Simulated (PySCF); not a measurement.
hydrogen isocyanide (CHN), SMILES [C-]#[NH+]. Heavy atoms are numbered as in [C-:1]#[NH+:2]. Hydrogens are named by the atom that carries them.

Coordinates come from a B3LYP-D3(BJ)/def2-TZVPD optimisation.

Level of theory: B3LYP/def2-TZVPD (PySCF).

Atomic charges (e), one atom of each kind:

```csv
atom,meta-Löwdin,IAO
C1,…,-0.03
N2 (NH),…,-0.30
H on N2,…,0.33
```

Problem. Some entries are withheld; supply them. (An estimate is asked for; the answer gives what the named calculation found.)

Solution. 
- C1, meta-Löwdin: -0.07
- N2 (NH), meta-Löwdin: -0.23
- H on N2, meta-Löwdin: 0.29
